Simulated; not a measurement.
The molecule CS, closed-shell singlet (the spin of the measured ground state).

D_e counts from the fitted minimum to each atom's lowest state at the same level, without counterpoise. The singlet is restricted.

Correlated levels freeze the cores.

Run with an electronic-structure code (Gaussian orbitals).

```tsv
level	bond energy D_e (kJ/mol)
SVWN5/def2-TZVPP	…
r2SCAN/def2-TZVPP	706.7
B3LYP/def2-TZVPP	696.6
PBE0/def2-TZVPP	703.8
BHLYP/def2-TZVPP	…
CAM-B3LYP/def2-TZVPP	686.8
wB97M-V/def2-TZVPP	720.2
CCSD(T)/def2-TZVPP	688.4
CCSD(T)/def2-QZVPP	701.7
```

Problem. Some entries are withheld; supply them.

Solution. 
- SVWN5/def2-TZVPP, bond energy D_e (kJ/mol): 845.8
- BHLYP/def2-TZVPP, bond energy D_e (kJ/mol): 637.9

The program is a quantum-chemistry and plane-wave code.
